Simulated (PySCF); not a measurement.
**Structure from 2D NMR**

Compound of formula C4H8O. Correlations simulated from computed shifts and the bond graph:

HSQC (one-bond C–H):
| δH | δC |
| --- | --- |
| 6.77 | 160.2 |
| 4.12 | 86.7 |
| 4.02 | 86.7 |
| 3.71 | 64.5 |
| 1.40 | 17.1 |

COSY cross peaks (H two or three bonds apart, from the bond graph; peaks can be absent where the dihedral angle is near 90°):
| δH | δH |
| --- | --- |
| 6.77 | 4.12 |
| 6.77 | 4.02 |
| 4.12 | 4.02 |
| 3.71 | 1.40 |

HMBC (two and three bonds, from the bond graph):
| δH | δC |
| --- | --- |
| 6.77 | 86.7, 64.5 |
| 4.12 | 160.2 |
| 4.02 | 160.2 |
| 3.71 | 160.2, 17.1 |
| 1.40 | 64.5 |

PySCF 2.14.0 with density-fitted response routines calculation with coordinates at the GFN2-xTB level and NMR shieldings at PBE0/pcSseg-1/GIAO; fast rotation and ring inversion assumed for equivalent nuclei, non-relativistic, single conformer, no solvent.

Referencing at the same level of theory: TMS for 1H (31.72 ppm) and 13C (186.93 ppm).

Exchangeable hydrogens are left out of these lists.

**Question.** Which molecule is this?

**Answer.** SMILES C=COCC.

Atom-mapped SMILES (the numbers label the heavy atoms): `[CH2:1]=[CH:2][O:3][CH2:4][CH3:5]`. Hydrogens are named by the atom that carries them. Ha(C1) is cis to O3; Hb(C1) is trans to O3.

- δC 160.2 is C2, an alkene carbon bearing oxygen (δH 6.77).
- δC 86.7 is C1, a β carbon of an enol-ether or enamine type C=C (δH 4.12, 4.02).
- δC 64.5 is C4, an sp3 CH2 bonded to O (δH 3.71).
- δC 17.1 is C5, a methyl carbon (δH 1.40).
- COSY links 6.77–4.12, 6.77–4.02, 4.12–4.02, 3.71–1.40.

Shifts are as computed. Against solution values, carbons near 30 ppm lie about +3 ppm off and those near 130 ppm about +5 ppm. Of 246 compounds with measured shifts, 49 miss one by over three times the rms of a fit or turn the order of signals round; such compounds aren't used in these exercises.

Timing: the PBE0/pcSseg-1 NMR shielding run behind this (13 atoms in its input) took 7.7 s of wall time on one thread (processor not recorded).
